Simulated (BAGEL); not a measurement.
# BClO (boron chloride oxide) at FCI/STO-3G (density fitting with qzvpp-jkfit)

What is the vertical ionisation energy of BClO (boron chloride oxide) at FCI/STO-3G (density fitting with qzvpp-jkfit)? 

The results are computed with BAGEL 1.2.2.

10 further runs of the same task are left out: 8 that didn't finish, 2 set aside as unsound or not needed.

### 1 The molecule

The species is BClO (3 atoms), meant as a singlet with charge 0. SMILES: `O=BCl`. Geometry: relaxed at GFN2-xTB.

Bond lengths: O1–B2 1.193 Å, B2–Cl3 1.639 Å. Angles: O1–B2–Cl3 179.9°.

### 2 A single-point energy at FCI/STO-3G (density fitting with qzvpp-jkfit)

Contents of fci.json:

```json
{ "bagel" : [

{
  "title" : "molecule",
  "basis" : "sto-3g",
  "df_basis" : "qzvpp-jkfit",
  "angstrom" : true,
  "geometry" : [
    { "atom" : "O", "xyz" : [    1.019560,    0.606200,    0.626990 ] },
    { "atom" : "B", "xyz" : [    0.113080,    0.066620,    0.069470 ] },
    { "atom" : "Cl", "xyz" : [   -1.132640,   -0.672810,   -0.696460 ] }
  ]
},
{ "title" : "hf" },
{ "title" : "fci", "nstate" : 1, "ncore" : 7 }

]}
```

Command:

```console
BAGEL_NUM_THREADS=1 BAGEL fci.json > fci.out
```

The program printed:

```text
* using 1 threads per process

  ===============================================================
  ===============================================================

  *** Geometry ***

  { "atom" : "O", "xyz" : [      1.926689,      1.145552,      1.184839 ] },
  { "atom" : "B", "xyz" : [      0.213690,      0.125894,      0.131279 ] },
  { "atom" : "Cl", "xyz" : [     -2.140379,     -1.271427,     -1.316119 ] },

  Number of auxiliary basis functions:      280

  Since a DF basis is specified, we compute 2- and 3-index integrals:
    o Being stored without compression. Storage requirement is 0.001 GB

  Number of basis functions:       19
  Number of electrons      :       30

    * METHOD: MOLECULE                             0.04

  *** RHF ***

  === Nuclear Repulsion ===
    70.6031021432

      * DIIS with orbital gradients will be used.

  === RHF iteration (sto-3g) ===
      0       -552.71021560          0.03859354           0.00
      1       -552.76788342          0.03648131           0.00
      2       -552.86205234          0.00193429           0.00
[... 7 lines of this table left out ...]
     10       -552.86313377          0.00000000           0.00
    * SCF iteration converged.

    * Permanent dipole moment:
           (    0.161367,     0.096950,     0.099348) a.u.

    * METHOD: HF                                   0.07

  ---------------------------
        FCI calculation
  ---------------------------

  Performs exactly the same way as Knowles & Handy 1984 CPL

  o alpha-beta strings
      length:           990
  o size of the space
      determinant space:  245025
      spin-adapted space: 70785

  o single displacement lists (alpha)
      length:         19800
  o single displacement lists (beta)
      length:         19800

     guess   0:   closed 11111111....         open ............

  === FCI iteration ===

      0  0      -552.86313377     1.04e-03      0.38
      1  0      -552.97910041     5.22e-04      0.37
      2  0      -552.99924905     2.19e-04      0.37
[... 16 lines of this table left out ...]
     19  0 *    -553.00382292     3.73e-11      0.36

     * ci vector, state   0, <S^2> = 0.0000
       22222222....    -0.9546704092
       222222.2.2..     0.0768183241
       2222222.2...     0.0768168103
       222222abab..     0.0576077892
       222222baba..     0.0576077892

    * METHOD: FCI                                  7.57

  ===============================================================
```

It took 8.1 s on 1 thread of Arm Neoverse V2, shared host; peak memory 0.41 GiB.

### 3 The doublet cation, same level

Contents of input.json:

```json
{ "bagel": [

{
  "title": "molecule",
  "basis": "sto-3g",
  "df_basis": "qzvpp-jkfit",
  "angstrom": true,
  "geometry": [
    { "atom": "O", "xyz": [    1.019560,    0.606200,    0.626990 ] },
    { "atom": "B", "xyz": [    0.113080,    0.066620,    0.069470 ] },
    { "atom": "Cl", "xyz": [   -1.132640,   -0.672810,   -0.696460 ] }
  ]
},
{ "title": "hf", "charge": 2 },
{ "title": "fci", "nstate": 1, "charge": 1, "ncore": 7, "nspin": 1 }

]}
```

Command:

```console
BAGEL_NUM_THREADS=1 BAGEL input.json > input.out
```

The program printed:

```text
* using 1 threads per process

  ===============================================================
  ===============================================================

  *** Geometry ***

  { "atom" : "O", "xyz" : [      1.926689,      1.145552,      1.184839 ] },
  { "atom" : "B", "xyz" : [      0.213690,      0.125894,      0.131279 ] },
  { "atom" : "Cl", "xyz" : [     -2.140379,     -1.271427,     -1.316119 ] },

  Number of auxiliary basis functions:      280

  Since a DF basis is specified, we compute 2- and 3-index integrals:
    o Being stored without compression. Storage requirement is 0.001 GB

  Number of basis functions:       19
  Number of electrons      :       30

    * METHOD: MOLECULE                             0.04

  *** RHF ***

  === Nuclear Repulsion ===
    70.6031021432

      * DIIS with orbital gradients will be used.

[... 6 lines left out ...]
    * SCF iteration converged.
[... 1 line left out ...]
    * Permanent dipole moment:
[... 39 lines left out ...]
     * ci vector, state   0, <S^2> = 0.7500
       2222222a....     0.9133620162
       222a222ab...     0.1582483052
       222b222aa...    -0.1232806403
       222222ab.a..     0.1153434959
       222222ba.a..     0.0934898930
       2222222..a..     0.0760664753
       22222ba2a...     0.0722480098
       222.222a2...     0.0712135112
       222222.a.2..     0.0652829101
       22222aa2b...    -0.0628063841
       2222b2a2..a.    -0.0622439618
       222a222.ba..     0.0611645380
       222a22baba..     0.0585558646
       2222a2a2..b.     0.0553701705
       222b22a2a...     0.0522660928

    * METHOD: FCI                                 14.38

  ===============================================================
```

Wall time 15 s (1 thread of Arm Neoverse V2, shared host); peak memory 0.64 GiB.

### 4 Outcome

Level: FCI/STO-3G (density fitting with qzvpp-jkfit), 7 core orbitals frozen.

| quantity | value |
| --- | --- |
| singlet BClO: total energy | -553.00382 Eh |
| doublet cation: total energy | -552.62156 Eh |
| vertical ionisation energy (to the doublet cation) | 10.402 eV |

In words: The vertical ionisation energy comes to 10.40 eV (1004 kJ/mol). In a minimal basis such a difference can be off by several eV, whatever the method.
